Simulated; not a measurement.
Voigt–Reuss–Hill bulk modulus of A-type hexagonal La2O3 at several levels of theory

No measured value is used here.

```csv
level (code),value (GPa),cell (Å³/atom)
LDA,132,15.54
PBE,114,16.64
PBEsol,124,15.96
r²SCAN,(withheld),16.43
```

Task: What belongs in the gaps?

Result: 
- r²SCAN, value (GPa): 122

Each level is taken at its own relaxed cell. Cutoffs differ between the levels. The program's density-functional and Hartree–Fock values are scalar-relativistic unless marked +SOC, with PAW data made under PBE.
